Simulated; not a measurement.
Relaxation of C$_{2}$H$_{4}$F$_{2}$N$_{2}$ (10 atoms, charge 0, multiplicity 1), to a largest force component of 0.02 eV/Å in at most 40 steps.

These are results of UKS PBE-D4/STO-3G, not measurements.

```xyz
10
Properties=species:S:1:pos:R:3
F 0.242 -1.845 0.594
C 0.633 -0.735 -0.093
F 1.723 -1.024 -0.774
N -0.309 -0.060 -0.885
C -0.710 0.692 0.298
N 0.693 0.518 0.666
H -1.075 -0.731 -1.140
H -1.389 0.241 0.991
H -1.007 1.753 0.181
H 1.284 1.140 0.165
```

Problem. Where does it end, and by what steps?

Solution. The run converged. Limits of this set-up: minimal basis. After 11 steps the energy has fallen by 2.111 eV; H7 moved furthest, 0.60 Å. The start is strongly strained (largest force component 9 eV/Å).

```json
{"step": "0", "energy less start (eV)": "0.0000", "largest force component (eV/Å)": "8.601", "accepted": "yes"}
{"step": "1", "energy less start (eV)": "-1.8559", "largest force component (eV/Å)": "2.038", "accepted": "yes"}
{"step": "2", "energy less start (eV)": "-2.0336", "largest force component (eV/Å)": "0.698", "accepted": "yes"}
{"step": "3", "energy less start (eV)": "-1.9853", "largest force component (eV/Å)": "1.219", "accepted": "no"}
{"step": "4", "energy less start (eV)": "-2.0842", "largest force component (eV/Å)": "0.203", "accepted": "yes"}
{"step": "5", "energy less start (eV)": "-2.0981", "largest force component (eV/Å)": "0.222", "accepted": "yes"}
{"step": "6", "energy less start (eV)": "-2.1038", "largest force component (eV/Å)": "0.153", "accepted": "yes"}
{"step": "7", "energy less start (eV)": "-2.1086", "largest force component (eV/Å)": "0.056", "accepted": "yes"}
{"step": "8", "energy less start (eV)": "-2.1101", "largest force component (eV/Å)": "0.066", "accepted": "yes"}
{"step": "9", "energy less start (eV)": "-2.1104", "largest force component (eV/Å)": "0.043", "accepted": "yes"}
{"step": "10", "energy less start (eV)": "-2.1105", "largest force component (eV/Å)": "0.026", "accepted": "yes"}
{"step": "11", "energy less start (eV)": "-2.1106", "largest force component (eV/Å)": "0.005", "accepted": "yes"}
```

```xyz
10
Properties=species:S:1:pos:R:3
F 0.631 -2.070 0.313
C 0.699 -0.774 -0.192
F 1.832 -0.667 -0.994
N -0.612 -0.260 -0.920
C -0.718 0.803 0.203
N 0.561 0.327 0.939
H -1.349 -1.009 -0.680
H -1.623 0.709 0.849
H -0.662 1.840 -0.205
H 1.324 1.048 0.689
```

Whether the end is a true minimum wasn't checked by a vibrational analysis.

Time of the run: 38 s on 1 thread of Arm Neoverse V2, on a shared host, peak memory 0.14 GiB.
